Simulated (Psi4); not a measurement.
# [NH3]+ (SMILES [NH3+]) at UB3LYP/3-21G (sweep point 2)

What is the vertical electron affinity of [NH3]+ at UB3LYP/3-21G (sweep point 2)? 

The results are computed with Psi4 1.11.

### Step 1. The structure to begin with

[NH3]+ has 4 atoms, charge +1, and is taken as a doublet. SMILES: `[NH3+]`. Geometry: relaxed at GFN2-xTB.

Bond lengths: N1–H2 1.028 Å, N1–H3 1.028 Å, N1–H4 1.028 Å. Angles: H2–N1–H3 120.0°, H2–N1–H4 120.0°, H3–N1–H4 120.0°.

### Step 2. A single-point energy at UB3LYP/3-21G (sweep point 2)

job.in reads:

```
memory 1.6 GB

molecule geom {
  1 2
  N      0.000140    -0.000820    -0.000330
  H      0.510700    -0.238750     0.859300
  H     -0.995460    -0.239520    -0.089810
  H      0.484620     0.479080    -0.769160
  symmetry c1
}

set {
  basis 3-21G
  reference uks
  puream true
  scf_type pk
  dft_radial_points 99
  dft_spherical_points 590
  maxiter 150
}

energy("b3lyp")
```

Launch:

```sh
$ psi4 -n 1 job.in job.out
```

job.out, shortened:

```text
[...]
  Running in c1 symmetry.
[...]
  Nuclear repulsion =   11.704920460444230
[...]
  Multiplicity = 2
[...]
  Nalpha       = 5
  Nbeta        = 4
[...]
    Number of basis functions: 15
[...]
   @UKS iter   1:   -55.87610164508311    1.88441e-02   1.03846e-02 ADIIS/DIIS
[...]
   @UKS iter   6:   -55.88617510133498   -2.63967e-08   8.25062e-07 DIIS
[...]
   @S^2 Observed:                7.531087403E-01
[...]
    Orbital Energies [Eh]
    ---------------------
    Alpha Occupied:
       1A    -14.701791     2A     -1.267165     3A     -0.879795
       4A     -0.879725     5A     -0.712498
    Alpha Virtual:
       6A     -0.217820     7A     -0.125791     8A     -0.125757
       9A      0.538654    10A      0.621447    11A      0.621735
      12A      0.621970    13A      0.844746    14A      0.844817
      15A      1.766547
    Beta Occupied:
[...]
  @UKS Final Energy:   -55.88617510133498
   => Energetics <=
    Nuclear Repulsion Energy =             11.7049204604442298
    One-Electron Energy =                 -94.6805667015688073
    Two-Electron Energy =                  33.2745010972287645
    DFT Exchange-Correlation Energy =      -6.1850299574391698
    Empirical Dispersion Energy =           0.0000000000000000
    VV10 Nonlocal Energy =                  0.0000000000000000
    Total Energy =                        -55.8861751013349846
[...]
 Multipole Moments:
 ------------------------------------------------------------------------------------
     Multipole            Electronic (a.u.)      Nuclear  (a.u.)        Total (a.u.)
 ------------------------------------------------------------------------------------
 L = 1.  Multiply by 2.5417464519 to convert [e a0] to [Debye]
 Dipole X            :          0.0000604           -0.0004319           -0.0003715
 Dipole Y            :         -0.0006168            0.0025217            0.0019050
 Dipole Z            :         -0.0002169            0.0010179            0.0008010
 Magnitude           :                                                    0.0020996
[...]
```

It took 5.4 s on 1 thread of AMD EPYC 7R43 (Zen 3), shared host; peak memory 0.3 GiB.

### Step 3. Singlet neutral NH3

h3n.dat reads:

```
memory 1600 MB

molecule mol {
  N      0.000140    -0.000820    -0.000330
  H      0.510700    -0.238750     0.859300
  H     -0.995460    -0.239520    -0.089810
  H      0.484620     0.479080    -0.769160
  units angstrom
  symmetry c1
}

set basis 3-21G
set reference rks
set puream true
set scf_type pk
set dft_radial_points 99
set dft_spherical_points 590

energy('b3lyp')
```

Launch:

```sh
$ psi4 -n 1 h3n.dat h3n.out
```

h3n.out, shortened:

```text
[...]
  Running in c1 symmetry.
[...]
  Nuclear repulsion =   11.704920460444230
[...]
  Multiplicity = 1
[...]
  Nalpha       = 5
  Nbeta        = 5
[...]
    Number of basis functions: 15
[...]
   @RKS iter   1:   -56.07991236162861   -1.84967e-01   4.07163e-02 DIIS/ADIIS
[...]
   @RKS iter   6:   -56.22534358805301   -1.99798e-10   5.63464e-08 DIIS
[...]
    Orbital Energies [Eh]
    ---------------------
    Doubly Occupied:
       1A    -14.186457     2A     -0.793397     3A     -0.447185
       4A     -0.447115     5A     -0.190228
[...]
  @RKS Final Energy:   -56.22534358805301
   => Energetics <=
    Nuclear Repulsion Energy =             11.7049204604442298
    One-Electron Energy =                 -99.0730627316875427
    Two-Electron Energy =                  37.6271687801058476
    DFT Exchange-Correlation Energy =      -6.4843700969155407
    Empirical Dispersion Energy =           0.0000000000000000
    VV10 Nonlocal Energy =                  0.0000000000000000
    Total Energy =                        -56.2253435880530077
[...]
 Multipole Moments:
 ------------------------------------------------------------------------------------
     Multipole            Electronic (a.u.)      Nuclear  (a.u.)        Total (a.u.)
 ------------------------------------------------------------------------------------
 L = 1.  Multiply by 2.5417464519 to convert [e a0] to [Debye]
 Dipole X            :         -0.0002406           -0.0004319           -0.0006725
 Dipole Y            :          0.0002171            0.0025217            0.0027388
 Dipole Z            :          0.0001573            0.0010179            0.0011753
 Magnitude           :                                                    0.0030553
[...]
```

Run time: 4.2 s. Hardware: 1 thread of AMD EPYC 7R43 (Zen 3), shared host; peak memory 0.31 GiB.

### Step 4. Results

At UB3LYP/3-21G (sweep point 2):

| quantity | value |
| --- | --- |
| doublet [NH3]+: total energy | -55.88618 Eh |
| doublet [NH3]+: HOMO energy (highest over α and β) | -19.39 eV |
| doublet [NH3]+: LUMO energy (lowest over α and β) | -13.19 eV |
| doublet [NH3]+: ⟨S²⟩ | 0.753 |
| singlet neutral NH3: total energy | -56.22534 Eh |
| singlet neutral NH3: dipole moment | 0.01 D |
| singlet neutral NH3: HOMO energy | -5.18 eV |
| singlet neutral NH3: LUMO energy | 3.13 eV |
| singlet neutral NH3: HOMO–LUMO gap | 8.31 eV |
| vertical electron affinity (to the singlet neutral) | 9.229 eV |

At fixed nuclei the extra electron is bound by 9.23 eV (890 kJ/mol).
